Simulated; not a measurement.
The structure below was handed to an optimiser as a first guess. [CHO]+ (intended: bonds C1–O2, C1–H3), every atom displaced at random, sigma 0.10 A.

```xyz
3

C     -0.0059     0.0120    -0.0163
O      1.0726     0.0664     0.0632
H     -1.0667    -0.0783    -0.0470
```
Charge +1, spin multiplicity 1.

Task: Does this structure survive relaxation with frozen-core CCSD(T)/def2-TZVP, restricted, and what comes out?

Result: After 5 energy evaluations the energy has fallen by 1.86 kcal/mol and the intended bonds are there. The end point (C∞v): minimum.

Final geometry:
```xyz
3

C     -0.0048    -0.0003    -0.0003
O      1.1027     0.0746     0.0568
H     -1.0979    -0.0742    -0.0567
```

Bonds are judged by distance (1.2 times the sum of covalent radii, 1.32 for bridging hydrogen, 1.5 where pieces are held stiffly; atoms across a flat four-ring of two O, N, S or halogen bridges, and doubly bridged s-block atoms, are not joined).
